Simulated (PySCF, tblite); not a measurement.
# C4H10O: protonation, NMR shifts

Aim: compute the protonation, NMR shifts of C4H10O (`CC(C)(C)O`).

Computed with tblite 0.8.0 and PySCF 2.14.0 and routines of our own; the level stands in each step. Atoms count from 0.

## Step 1: The system as given

15 atoms, charge 0, multiplicity 1; geometry from: start built from the parent or by distance geometry.

## Step 2: Optimising the geometry with GFN2-xTB

The job: settings as JSON, then the geometry in Å.

```
{"job": {"kind": "relax", "xc": "GFN2-xTB", "basis": "xTB"}, "charge": 0, "multiplicity": 1}
C     -0.315500    -1.141700    -0.653400
C     -0.153300     0.061900     0.224200
C     -0.432800     1.270200    -0.561500
C      1.306200     0.014100     0.691800
O     -0.963900     0.071300     1.370800
H     -0.006200    -0.824100    -1.678300
H      0.371900    -1.938400    -0.373300
H     -1.354800    -1.502700    -0.670900
H     -0.715300     2.110600     0.116600
H      0.414300     1.505300    -1.182500
H     -1.348900     1.030200    -1.202500
H      1.886200    -0.701300     0.058000
H      1.281900    -0.382500     1.779200
H      1.703800     1.025400     0.696800
H     -1.682400    -0.582300     1.341200
```

On the command line:

```
$ OMP_NUM_THREADS=1 python redox_run.py task.json out
```

One launch serves the whole session: the jobs run in the order shown.

The log of the run:

```text
step      E/eV     max force
  0    -481.85094    2.766
  1    -482.08747    0.883
  2    -482.13716    0.570
  3    -482.17691    0.518
  4    -482.22071    0.539
  5    -482.24559    0.426
  6    -482.26315    0.359
  7    -482.27861    0.323
  8    -482.28922    0.272
  9    -482.29690    0.226
 10    -482.30608    0.324
 11    -482.31878    0.458
 12    -482.33337    0.401
 13    -482.34480    0.294
 14    -482.35172    0.211
 15    -482.35748    0.239
 16    -482.36424    0.275
 17    -482.37047    0.189
 18    -482.37509    0.198
 19    -482.37939    0.199
 20    -482.38606    0.325
 21    -482.39686    0.429
 22    -482.41177    0.470
 23    -482.42257    0.601
 24    -482.43195    0.268
 25    -482.43619    0.165
 26    -482.44538    0.297
 27    -482.45108    0.244
 28    -482.45713    0.170
 29    -482.45962    0.106
 30    -482.46168    0.119
 31    -482.46405    0.161
 32    -482.46636    0.106
 33    -482.46886    0.103
 34    -482.47063    0.107
 35    -482.47349    0.112
 36    -482.47560    0.126
 37    -482.47725    0.122
 38    -482.47842    0.112
 39    -482.47964    0.090
 40    -482.48092    0.091
 41    -482.48213    0.100
 42    -482.48324    0.085
 43    -482.48434    0.103
 44    -482.48584    0.128
 45    -482.48715    0.104
 46    -482.48820    0.084
 47    -482.48908    0.080
 48    -482.49024    0.082
 49    -482.49198    0.112
 50    -482.49449    0.143
 51    -482.49437    0.213
 52    -482.49821    0.103
 53    -482.49964    0.097
 54    -482.50221    0.108
 55    -482.50334    0.093
 56    -482.50508    0.072
 57    -482.50589    0.054
 58    -482.50639    0.042
 59    -482.50660    0.032
 60    -482.50677    0.030
 61    -482.50691    0.038
 62    -482.50704    0.033
 63    -482.50716    0.027
 64    -482.50725    0.029
 65    -482.50734    0.025
 66    -482.50742    0.021
 67    -482.50748    0.018
 68    -482.50751    0.015
 69    -482.50753    0.011
 70    -482.50754    0.009
```

Along the way: (not every step is listed)

```
step  energy from step 0 (eV)  largest force (eV/Å)
   0                   0.0000                2.7658
   1                  -0.2365                0.8827
   2                  -0.2862                0.5704
   3                  -0.3260                0.5177
   4                  -0.3698                0.5393
   5                  -0.3947                0.4260
   6                  -0.4122                0.3586
   7                  -0.4277                0.3234
   8                  -0.4383                0.2718
  13                  -0.4939                0.2937
  18                  -0.5242                0.1984
  23                  -0.5716                0.6013
  28                  -0.6062                0.1703
  33                  -0.6179                0.1029
  38                  -0.6275                0.1124
  43                  -0.6334                0.1028
  48                  -0.6393                0.0822
  53                  -0.6487                0.0971
  58                  -0.6555                0.0419
  63                  -0.6562                0.0267
  65                  -0.6564                0.0245
  66                  -0.6565                0.0215
  67                  -0.6565                0.0182
  68                  -0.6566                0.0146
  69                  -0.6566                0.0108
  70                  -0.6566                0.0093
```

Close pairs (by a distance rule), those that changed most:

| bond | before (Å) | after (Å) | change (Å) |
| --- | --- | --- | --- |
| C3–H12 | 1.158 | 1.086 | -0.071 |
| C1–C2 | 1.468 | 1.533 | +0.065 |
| C2–H10 | 1.144 | 1.089 | -0.054 |
| C0–C1 | 1.498 | 1.533 | +0.035 |
| C3–H11 | 1.118 | 1.086 | -0.032 |
| C0–H5 | 1.117 | 1.086 | -0.030 |
| C2–H8 | 1.116 | 1.087 | -0.029 |
| C1–O4 | 1.404 | 1.420 | +0.016 |

The next job starts from the end point, and lists it.

## Step 3: Vibrational analysis with GFN2-xTB

The job: settings as JSON, then the geometry in Å.

```
{"job": {"kind": "ir", "xc": "GFN2-xTB", "basis": "xTB"}, "charge": 0, "multiplicity": 1}
C     -0.301712    -1.267348    -0.627448
C     -0.105889    -0.011739     0.230513
C     -0.488768     1.234935    -0.575970
C      1.342612     0.087390     0.707980
O     -0.898733    -0.095907     1.406057
H      0.354003    -1.239571    -1.493145
H     -0.074703    -2.155566    -0.042513
H     -1.331606    -1.335977    -0.975489
H     -0.388403     2.123155     0.043018
H      0.156804     1.336982    -1.443647
H     -1.520542     1.167887    -0.918484
H      2.020646     0.153236    -0.137829
H      1.592243    -0.788330     1.300560
H      1.460523     0.968703     1.332359
H     -1.825303    -0.161873     1.150212
```

The log of the run:

```text
mode    cm-1     km/mol
  1     150.8      1.13
  2     214.3      0.11
  3     225.0      0.10
  4     295.1    117.39
  5     325.5      1.92
  6     332.7     32.41
  7     408.0      1.69
  8     450.3      6.31
  9     458.2     12.04
 10     787.9      2.29
 11     940.6      1.15
 12     944.3     14.80
 13     957.5      5.15
 14     957.8      4.27
 15    1014.6     10.28
 16    1029.0      2.00
 17    1136.1     54.63
 18    1227.1    115.51
 19    1235.9     55.29
 20    1327.3     80.50
 21    1395.3     12.60
 22    1397.3      6.70
 23    1416.5      4.29
 24    1471.7      0.09
 25    1488.9      0.77
 26    1489.9      0.23
 27    1491.5      0.85
 28    1496.8      2.31
 29    1508.5      4.24
 30    3012.3      0.65
 31    3017.9     83.61
 32    3039.9     17.30
 33    3042.4      8.17
 34    3044.0      0.46
 35    3044.8      2.84
 36    3050.0     55.13
 37    3052.0     46.94
 38    3053.6     66.90
 39    3547.2      3.92
ZPE 349.778  H(298)-E 370.626  G(298)-E 272.581 kJ/mol  S 328.84 J/(mol K)
```

Which atoms move in the most intense modes:

```csv
cm⁻¹,km/mol,atoms
295,117.4,H14 87 %
1136,54.6,"H14 46 %, C1 13 %"
1227,115.5,C1 52 %
1236,55.3,C1 56 %
1327,80.5,"C1 42 %, H14 31 %"
3018,83.6,"H10 52 %, H7 40 %"
3050,55.1,"H13 36 %, H12 31 %"
3054,66.9,"H12 33 %, H13 28 %, H9 11 %, H11 10 %"
```

## Step 4: Relaxing the molecule at PBE0-D3(BJ)/def2-SVP

The job, as its differences from that of step 3:

```diff
@@ -1,2 +1,2 @@
-{"job": {"kind": "ir", "xc": "GFN2-xTB", "basis": "xTB"}, "charge": 0, "multiplicity": 1}
+{"job": {"xc": "PBE0", "basis": "def2-SVP", "d3": "d3bj", "grid": 1, "kind": "geom"}, "charge": 0, "multiplicity": 1}
 C     -0.301712    -1.267348    -0.627448
```

The log of the run:

```text
step   0  E = -233.23510337  max force = 0.014657
step   1  E = -233.23639722  max force = 0.001908
step   2  E = -233.23641030  max force = 0.000086
optimisation converged
```

Wall time 14 s (1 thread of Arm Neoverse V1, shared host).

Along the way:

```
step  energy from step 0 (eV)  largest force component (eV/Å)
   0                   0.0000                          0.7537
   1                  -0.0352                          0.0981
   2                  -0.0356                          0.0044
```

Close pairs (by a distance rule), those that changed most:

```csv
bond,before (Å),after (Å),change (Å)
C2–H9,1.086,1.101,+0.015
C0–H5,1.086,1.101,+0.014
C2–H10,1.089,1.103,+0.014
C3–H11,1.086,1.100,+0.014
C0–H7,1.089,1.103,+0.014
C3–H12,1.086,1.100,+0.014
C3–H13,1.086,1.100,+0.014
C2–H8,1.087,1.100,+0.013
```

The final coordinates are the input of the step that follows.

```
                         at the end point                value
  point group (found at 0.08 Å tolerance)                   Cs
rotational constants (GHz, main isotopes)  4.745, 4.720, 4.527
                        dipole moment (D)                 1.49
```

## Step 5: Harmonic vibrations (C4H10O): PBE0-D3(BJ)/def2-SVP

The job: settings as JSON, then the geometry in Å.

```
{"job": {"xc": "PBE0", "basis": "def2-SVP", "d3": "d3bj", "grid": 2, "kind": "hessian"}, "charge": 0, "multiplicity": 1}
C     -0.283849    -1.264578    -0.637023
C     -0.105356    -0.012375     0.219427
C     -0.479657     1.239368    -0.572353
C      1.322658     0.085094     0.735382
O     -0.917780    -0.106676     1.379030
H      0.369052    -1.247902    -1.523152
H     -0.050345    -2.162671    -0.046039
H     -1.324891    -1.349056    -0.991500
H     -0.381305     2.132601     0.062307
H      0.160823     1.366452    -1.458654
H     -1.524111     1.180905    -0.922059
H      2.040152     0.157741    -0.094924
H      1.567192    -0.802512     1.337391
H      1.432955     0.972189     1.376445
H     -1.833823    -0.170037     1.087999
```

The log of the run:

```text
coarse grid: 11632 points
cycle   1  E = -233.1025192535  dE =  3.031e-01  |g| = 6.631e-01  |ddm| = 3.561e+00
cycle   2  E = -233.0458326750  dE =  5.669e-02  |g| = 8.692e-01  |ddm| = 1.581e+00
cycle   3  E = -233.1946423811  dE = -1.488e-01  |g| = 7.918e-02  |ddm| = 9.853e-01
cycle   4  E = -233.1958440623  dE = -1.202e-03  |g| = 2.761e-02  |ddm| = 9.056e-02
cycle   5  E = -233.1960278737  dE = -1.838e-04  |g| = 3.505e-03  |ddm| = 2.949e-02
cycle   6  E = -233.1960301050  dE = -2.231e-06  |g| = 1.405e-03  |ddm| = 5.058e-03
final grid: 109760 points
cycle   7  E = -233.2364205442  dE = -2.987e-05  |g| = 1.022e-02  |ddm| = 3.211e-02
cycle   8  E = -233.2364025652  dE =  1.798e-05  |g| = 1.381e-02  |ddm| = 2.163e-02
cycle   9  E = -233.2364450764  dE = -4.251e-05  |g| = 9.843e-04  |ddm| = 1.239e-02
cycle  10  E = -233.2364452783  dE = -2.018e-07  |g| = 1.786e-04  |ddm| = 1.136e-03
cycle  11  E = -233.2364452845  dE = -6.276e-09  |g| = 4.181e-05  |ddm| = 2.175e-04
cycle  12  E = -233.2364452849  dE = -3.741e-10  |g| = 1.486e-05  |ddm| = 5.918e-05
cycle  13  E = -233.2364452850  dE = -4.775e-11  |g| = 2.249e-06  |ddm| = 1.598e-05
converged SCF energy = -233.2364452850

mode    cm-1
  1     214.2
  2     269.7
  3     280.9
  4     312.7
  5     342.3
  6     346.3
  7     417.3
  8     465.8
  9     474.6
 10     774.7
 11     916.4
 12     931.8
 13     944.5
 14     969.7
 15    1020.8
 16    1035.8
 17    1163.0
 18    1258.4
 19    1265.2
 20    1349.3
 21    1379.5
 22    1396.0
 23    1407.0
 24    1439.8
 25    1450.2
 26    1454.2
 27    1468.8
 28    1482.0
 29    1489.2
 30    3043.7
 31    3047.7
 32    3062.8
 33    3135.0
 34    3140.1
 35    3159.1
 36    3160.6
 37    3163.9
 38    3168.9
 39    3871.2
ZPE 356.925  H(298)-E 376.869  G(298)-E 281.028 kJ/mol  S 321.45 J/(mol K)
```

It took 4.3 min on 1 thread of Arm Neoverse V1, shared host; peak memory 1.7 GiB.

Zero-point energy 356.93 kJ/mol (xTB gave 349.78).

## Step 6: Single point (C4H10O): wB97X-D3(BJ)/def2-TZVP

Geometry: PBE0-D3(BJ)/def2-SVP.

The job, as its differences from that of step 5:

```diff
@@ -1,2 +1,2 @@
-{"job": {"xc": "PBE0", "basis": "def2-SVP", "d3": "d3bj", "grid": 2, "kind": "hessian"}, "charge": 0, "multiplicity": 1}
+{"job": {"kind": "sp", "xc": "wB97X", "basis": "def2-TZVP", "d3": "d3bj", "grid": 2}, "charge": 0, "multiplicity": 1}
 C     -0.283849    -1.264578    -0.637023
```

The log of the run:

```text
coarse grid: 11632 points
cycle   1  E = -233.8114666030  dE =  5.347e-01  |g| = 6.244e-01  |ddm| = 2.518e+00
cycle   2  E = -233.8189203007  dE = -7.454e-03  |g| = 6.501e-01  |ddm| = 8.836e-01
cycle   3  E = -233.8870819915  dE = -6.816e-02  |g| = 4.891e-02  |ddm| = 4.316e-01
cycle   4  E = -233.8875564316  dE = -4.744e-04  |g| = 1.921e-02  |ddm| = 4.746e-02
cycle   5  E = -233.8876450556  dE = -8.862e-05  |g| = 3.957e-03  |ddm| = 1.839e-02
cycle   6  E = -233.8876489826  dE = -3.927e-06  |g| = 4.918e-04  |ddm| = 5.069e-03
final grid: 109760 points
cycle   7  E = -233.8771488274  dE = -5.874e-05  |g| = 4.615e-03  |ddm| = 4.222e-02
cycle   8  E = -233.8771496498  dE = -8.224e-07  |g| = 4.338e-03  |ddm| = 6.806e-03
cycle   9  E = -233.8771528163  dE = -3.167e-06  |g| = 4.747e-04  |ddm| = 2.524e-03
cycle  10  E = -233.8771528564  dE = -4.007e-08  |g| = 2.008e-04  |ddm| = 7.502e-04
cycle  11  E = -233.8771528659  dE = -9.532e-09  |g| = 2.547e-05  |ddm| = 2.538e-04
converged SCF energy = -233.8771528659
```

Run time: 11 s. Hardware: 1 thread of Arm Neoverse V1, shared host; peak memory 0.73 GiB.

## Step 7: Optimising the geometry with GFN2-xTB

This step treats C₄H₁₁O+, `CC(C)(C)[OH2+]`.

The job: settings as JSON, then the geometry in Å.

```
{"job": {"kind": "relax", "xc": "GFN2-xTB", "basis": "xTB"}, "charge": 1, "multiplicity": 1}
C     -0.267600    -1.270700    -0.642300
C     -0.116100    -0.003700     0.196400
C     -0.462200     1.231800    -0.569200
C      1.320200     0.099700     0.714800
O     -0.921000    -0.110500     1.390400
H      0.358100    -1.249600    -1.531900
H     -0.049900    -2.156800    -0.057000
H     -1.313400    -1.340000    -0.986500
H     -0.372300     2.125800     0.061100
H      0.151500     1.363800    -1.453400
H     -1.531000     1.176900    -0.928900
H      2.031700     0.151000    -0.095100
H      1.556000    -0.800200     1.354000
H      1.440400     0.970300     1.367600
H     -1.841300    -0.153100     1.088500
H     -0.627900    -0.999400     1.703200
```

The log of the run:

```text
step      E/eV     max force
  0    -483.70051    2.795
  1    -483.86974    1.085
  2    -483.90656    0.555
  3    -483.92459    0.474
  4    -483.93947    0.420
  5    -483.95677    0.485
  6    -483.96881    0.308
  7    -483.97533    0.217
  8    -483.97849    0.166
  9    -483.98082    0.152
 10    -483.98283    0.114
 11    -483.98461    0.102
 12    -483.98642    0.124
 13    -483.98838    0.164
 14    -483.99037    0.174
 15    -483.99195    0.101
 16    -483.99281    0.065
 17    -483.99328    0.045
 18    -483.99361    0.052
 19    -483.99379    0.038
 20    -483.99389    0.034
 21    -483.99400    0.029
 22    -483.99413    0.041
 23    -483.99427    0.033
 24    -483.99438    0.030
 25    -483.99447    0.031
 26    -483.99458    0.035
 27    -483.99474    0.047
 28    -483.99491    0.036
 29    -483.99504    0.023
 30    -483.99513    0.023
 31    -483.99519    0.020
 32    -483.99524    0.018
 33    -483.99528    0.016
 34    -483.99530    0.011
 35    -483.99534    0.017
 36    -483.99538    0.021
 37    -483.99544    0.023
 38    -483.99551    0.029
 39    -483.99559    0.027
 40    -483.99568    0.024
 41    -483.99576    0.023
 42    -483.99582    0.015
 43    -483.99586    0.014
 44    -483.99589    0.011
 45    -483.99591    0.010
 46    -483.99592    0.007
```

Relaxation path: (not every step is listed)

```csv
step,energy from step 0 (eV),largest force (eV/Å)
0,0.0000,2.7947
1,-0.1692,1.0846
2,-0.2061,0.5550
3,-0.2241,0.4737
4,-0.2390,0.4195
5,-0.2563,0.4846
6,-0.2683,0.3078
7,-0.2748,0.2167
8,-0.2780,0.1659
11,-0.2841,0.1020
14,-0.2899,0.1739
17,-0.2928,0.0446
20,-0.2934,0.0337
23,-0.2938,0.0326
26,-0.2941,0.0355
29,-0.2945,0.0232
32,-0.2947,0.0180
35,-0.2948,0.0175
38,-0.2950,0.0288
41,-0.2953,0.0233
42,-0.2953,0.0150
43,-0.2953,0.0144
44,-0.2954,0.0112
45,-0.2954,0.0100
46,-0.2954,0.0068
```

Close pairs (by a distance rule), those that changed most:

| bond | before (Å) | after (Å) | change (Å) |
| --- | --- | --- | --- |
| C1–O4 | 1.444 | 1.556 | +0.112 |
| C2–H10 | 1.129 | 1.088 | -0.041 |
| C3–H12 | 1.129 | 1.088 | -0.041 |
| C1–C3 | 1.530 | 1.511 | -0.019 |
| C1–C2 | 1.494 | 1.511 | +0.017 |
| C0–C1 | 1.527 | 1.511 | -0.016 |
| C0–H7 | 1.103 | 1.088 | -0.015 |
| C2–H8 | 1.098 | 1.087 | -0.011 |

The end geometry stands in the next job.

## Step 8: Vibrational analysis with GFN2-xTB

The job: settings as JSON, then the geometry in Å.

```
{"job": {"kind": "ir", "xc": "GFN2-xTB", "basis": "xTB"}, "charge": 1, "multiplicity": 1}
C     -0.273285    -1.285067    -0.667257
C     -0.041351    -0.025335     0.134860
C     -0.486454     1.232952    -0.574106
C      1.351232     0.070924     0.714084
O     -0.963341    -0.097167     1.385960
H      0.355795    -1.262645    -1.553121
H     -0.005914    -2.177996    -0.105692
H     -1.303941    -1.367313    -1.006523
H     -0.422279     2.092175     0.088164
H      0.164129     1.419071    -1.423571
H     -1.503021     1.144691    -0.950625
H      2.068641     0.205176    -0.090018
H      1.625637    -0.833157     1.252628
H      1.434532     0.924909     1.380818
H     -1.902587    -0.116263     1.108697
H     -0.742841    -0.889869     1.917377
```

The log of the run:

```text
mode    cm-1     km/mol
  1     140.2     48.14
  2     169.3     43.93
  3     221.6      1.15
  4     227.3      0.11
  5     307.6      0.38
  6     310.2      6.09
  7     402.3      1.72
  8     413.3      0.88
  9     417.2     12.07
 10     571.8    101.28
 11     826.2      9.13
 12     845.5    307.96
 13     848.2     11.24
 14     946.8     27.22
 15     948.6      5.23
 16     971.7      0.00
 17    1032.5      9.72
 18    1033.6      0.89
 19    1115.3    116.85
 20    1271.3     85.12
 21    1286.3     32.87
 22    1364.2    178.34
 23    1405.5     44.80
 24    1410.2     35.28
 25    1426.0      9.50
 26    1452.6      0.63
 27    1455.0      2.92
 28    1455.6      3.85
 29    1474.0     15.34
 30    1477.5     20.33
 31    1480.1     22.37
 32    3042.0      6.76
 33    3043.1      1.08
 34    3048.2      7.09
 35    3049.8     21.39
 36    3062.4      0.24
 37    3065.4      4.94
 38    3072.9      0.90
 39    3074.2      0.17
 40    3079.7      0.64
 41    3288.6    140.75
 42    3290.9     54.12
ZPE 375.778  H(298)-E 398.085  G(298)-E 297.100 kJ/mol  S 338.71 J/(mol K)
```

The strongest bands and the atoms that carry them (share of the mass-weighted mode):

```
cm⁻¹  km/mol                                atoms
 140    48.1                   H15 25 %, H14 25 %
 572   101.3                     C1 43 %, O4 34 %
 846   308.0          H14 39 %, H15 31 %, O4 17 %
1115   116.8  C1 23 %, H9 12 %, H11 12 %, H5 11 %
1271    85.1                              C1 56 %
1364   178.3                   H15 43 %, H14 42 %
3289   140.8                   H14 49 %, H15 43 %
3291    54.1                   H15 51 %, H14 46 %
```

## Step 9: Relaxing the molecule at PBE0-D3(BJ)/def2-SVP

This step treats C4H11O+, `CC(C)(C)[OH2+]`.

The job, as its differences from that of step 8:

```diff
@@ -1,2 +1,2 @@
-{"job": {"kind": "ir", "xc": "GFN2-xTB", "basis": "xTB"}, "charge": 1, "multiplicity": 1}
+{"job": {"xc": "PBE0", "basis": "def2-SVP", "d3": "d3bj", "grid": 1, "kind": "geom"}, "charge": 1, "multiplicity": 1}
 C     -0.273285    -1.285067    -0.667257
```

The log of the run:

```text
step   0  E = -233.55924418  max force = 0.014645
step   1  E = -233.56110440  max force = 0.002682
step   2  E = -233.56122892  max force = 0.001180
step   3  E = -233.56128409  max force = 0.001026
step   4  E = -233.56135068  max force = 0.001877
step   5  E = -233.56142966  max force = 0.002017
step   6  E = -233.56147782  max force = 0.001199
step   7  E = -233.56149726  max force = 0.000527
step   8  E = -233.56150476  max force = 0.000280
optimisation converged
```

Run time: 47 s. Hardware: 1 thread of Arm Neoverse V1, shared host; peak memory 0.56 GiB.

The steps of the relaxation:

```csv
step,energy from step 0 (eV),largest force component (eV/Å)
0,0.0000,0.7531
1,-0.0506,0.1379
2,-0.0540,0.0607
3,-0.0555,0.0528
4,-0.0573,0.0965
5,-0.0595,0.1037
6,-0.0608,0.0617
7,-0.0613,0.0271
8,-0.0615,0.0144
```

Distances of close pairs at the start and the end, largest changes first:

```csv
bond,before (Å),after (Å),change (Å)
C1–O4,1.556,1.610,+0.054
C3–H11,1.086,1.100,+0.014
C2–H9,1.086,1.100,+0.014
C0–H5,1.087,1.101,+0.014
C3–H12,1.088,1.101,+0.013
C2–H10,1.088,1.101,+0.013
C0–H6,1.088,1.100,+0.012
C0–H7,1.088,1.100,+0.012
```

The end geometry stands in the next job.

```
                         at the end point                value
  point group (found at 0.08 Å tolerance)                   Cs
rotational constants (GHz, main isotopes)  4.416, 4.395, 4.365
```

(Part 1 of 2 ends here.)
